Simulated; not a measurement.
`CCSS` and `C=CSCC` differ in one atom or group.

PBE0-D4/def2-TZVP geometries, multiplicity 1. Each molecule was computed in one conformer, which needn't be the lowest.

| property | `CCSS` |
| --- | --- |
| HOMO–LUMO gap (ωB97M-V/def2-TZVPP) / eV | 10.72 |
| LUMO energy (ωB97M-V/def2-TZVPP) / eV | 1.62 |
| HOMO energy (ωB97M-V/def2-TZVPP) / eV | -9.10 |
| HOMO energy (PBE0/def2-TZVPP) / eV | -6.91 |
| HOMO–LUMO gap (PBE/def2-TZVPP) / eV | 4.23 |
| size of the dipole moment (ωB97M-V/def2-TZVPP) / D | 1.85 |

Q: Give the same properties after the change, and the shifts. (Estimate.)

A: The calculation gave: 
```csv
property,`C=CSCC`,shift
HOMO–LUMO gap (ωB97M-V/def2-TZVPP) / eV,10.45,-0.27
LUMO energy (ωB97M-V/def2-TZVPP) / eV,2.17,0.55
HOMO energy (ωB97M-V/def2-TZVPP) / eV,-8.28,0.82
HOMO energy (PBE0/def2-TZVPP) / eV,-6.17,0.74
HOMO–LUMO gap (PBE/def2-TZVPP) / eV,4.32,0.09
size of the dipole moment (ωB97M-V/def2-TZVPP) / D,1.17,-0.68
```

With PBE0 the HOMO rises by 0.74 eV and the LUMO rises by 0.61 eV, so the gap narrows by about 0.13 eV. PBE moves the HOMO by 0.57 eV and ωB97M-V by 0.82 eV. Dipoles are sizes alone; their direction can turn.

Positive LUMOs are unbound, so they and the gaps depend on the basis.

Wall times of runs on species here (10 to 13 atoms): PBE0-D4/def2-TZVPP single point (2 runs), 4.5 to 6.5 s each on 2 threads, plus one NVIDIA H100 GPU for one of the runs; PBE0-D4/def2-TZVP vibrational analysis, 3.1 min on 2 threads. They ran on AMD EPYC 7R13 or Arm Neoverse V1. The hosts and some GPUs were shared, and the program was a development build.
